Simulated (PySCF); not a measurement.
Method: PySCF with PBE-D3(BJ)/def2-TZVP // PBE0-D3(BJ)/def2-TZVP. All species are isolated molecules in the gas phase. Excitations are Tamm–Dancoff values on a coarser integration grid. The basis has no diffuse functions, so Rydberg states are missing or too high.

Reference species (SMILES): `C(C)(=C)C` (neutral, multiplicity 1).

```
Property                 Result
----------------------  -------
S1 oscillator strength    0.003
S1–T1 gap (TDA)         2.01 eV
```

Changed species: `C(/C)=C\C`.

**Question.** What does the change do to the S1 oscillator strength and S1–T1 gap (TDA)?

**Answer.** the S1 oscillator strength is nearly the same; the S1–T1 gap (TDA) increases by 0.27 eV, to 2.28 eV.
